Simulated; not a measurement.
A run for the program: R-CCSD(T)/aug-cc-pVTZ on H2O (SMILES O) with ghost functions, monomers drawn apart or pushed together.

Input:
```yaml
crystal:
  periodic: [false, false, false]
  atoms:
    - {symbol: O, position_ang: [0.26205478, -0.12402169, 0.40074233]}
    - {symbol: H, position_ang: [-0.65296147, 0.03343400, 0.14498794]}
    - {symbol: H, position_ang: [0.70210854, 0.72734177, 0.30543592]}
basis:
  gaussian:
    orbitals: aug-cc-pVTZ
    ghost_atoms:
      - {symbol: Ge, position_ang: [-0.32744252, -0.04083646, 4.94652951]}
      - {symbol: H, position_ang: [-0.55736877, 0.04298784, 6.46808965]}
      - {symbol: H, position_ang: [-0.75715770, 1.29718215, 4.32329775]}
      - {symbol: H, position_ang: [-1.18053446, -1.18037292, 4.37662548]}
      - {symbol: H, position_ang: [1.16067302, -0.29109151, 4.67815014]}
magnetization: {spin_polarized: false}
correlation: {method: ccsd_t, electrons: outside_noble_gas}
scf: {lower_state_search: off}
```

The head of its log:

```
WARN dft: RAYON_NUM_THREADS=2 ignored (pool sized by the plan → 2); use --threads N
Functional definition: HF
these checks for a lower state are left out or cut short: stability, starts, cluster_reference, orbital_swaps, neighbouring_geometries, increment
integrals: 1.44 GiB planned
1348 factors; integrals over basis functions are off by at most 1.4e-3 eV
mean field: 0.59 GiB planned
mean field evaluation 1: about -2067.8272 eV, gradient 3.4e1 eV
mean field evaluation 2: about -2067.8271 eV, gradient 3.4e1 eV
mean field evaluation 4: about -2069.6959 eV, gradient 1.4e0 eV
mean field evaluation 8: about -2069.7036 eV, gradient 4.5e-5 eV
mean field -2069.70359819 eV, -76.0602043380 hartree, gradient 2.5e-6 eV, S^2 0.000000; 0 other end points of the search recorded, 0 dependent functions left out
1 core orbitals not correlated
reference -2069.70359819 eV, -76.0602043380 hartree; 4, 4 occupied and 238, 238 virtual orbitals, 1348 factors
```

Question: Predict the final total energy.

Answer: -76.3424 hartree (reference determinant -76.0602, T1 diagnostic 0.010).
